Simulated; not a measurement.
Input file:

```yaml
crystal:
  periodic: [false, false, false]
  atoms:
    - {symbol: Si, position_ang: [0.000000, 0.000000, 0.000000]}
    - {symbol: C, position_ang: [0.000000, 0.000000, 1.709998]}
basis:
  gaussian: {orbitals: cc-pVDZ}
magnetization: {spin_polarized: true, initial_magnetization: 2}
correlation: {method: bccd, electrons: all}
```

```sh
$ dft run in.yaml --threads 1 --pin off --events-out ev --progress --plain --max-ram 2393MiB
```

Log:

```
318 factors; integrals over basis functions are off by at most 9.1e-4 eV
mean field evaluation 1: about -8885.9097 eV, gradient 1.1e1 eV
mean field evaluation 2: about -8885.9132 eV, gradient 1.1e1 eV
mean field evaluation 4: about -8887.2184 eV, gradient 2.5e0 eV
mean field evaluation 8: about -8887.8297 eV, gradient 9.0e-1 eV
mean field evaluation 16: about -8885.0176 eV, gradient 7.9e0 eV
mean field evaluation 32: about -8887.8965 eV, gradient 4.1e-1 eV
mean field evaluation 64: about -8887.9120 eV, gradient 3.0e-6 eV
mean field evaluation 96: about -8887.9092 eV, gradient 2.0e-1 eV
mean field evaluation 128: about -8887.2159 eV, gradient 1.1e0 eV
mean field evaluation 160: about -8887.9119 eV, gradient 3.1e-2 eV
...
cycle   3  -4.96038893 eV  change    2.1e-2 eV  update   1.4e-2
cycle   4  -4.95288600 eV  change    7.5e-3 eV  update   9.6e-3
cycle   5  -4.95591589 eV  change   -3.0e-3 eV  update   5.6e-3
cycle   6  -4.95422690 eV  change    1.7e-3 eV  update   2.5e-3
cycle   7  -4.95452498 eV  change   -3.0e-4 eV  update   9.8e-4
cycle   8  -4.95502326 eV  change   -5.0e-4 eV  update   3.9e-4
cycle   9  -4.95502828 eV  change   -5.0e-6 eV  update   1.8e-4
cycle  10  -4.95506480 eV  change   -3.7e-5 eV  update   9.0e-5
cycle  11  -4.95505365 eV  change    1.1e-5 eV  update   3.9e-5
cycle  12  -4.95507274 eV  change   -1.9e-5 eV  update   1.5e-5
WARN: the results are in doubt because among natural orbitals full CI differs from the method by -0.114 eV
Total energy: -8892.86703786 eV, -326.8068358397 hartree
In doubt: among natural orbitals full CI differs from the method by -0.114 eV
```

Ran on 1 thread of Intel Xeon Platinum 8259CL, shared host: 4.9 s wall, 0.16 GiB peak host memory.
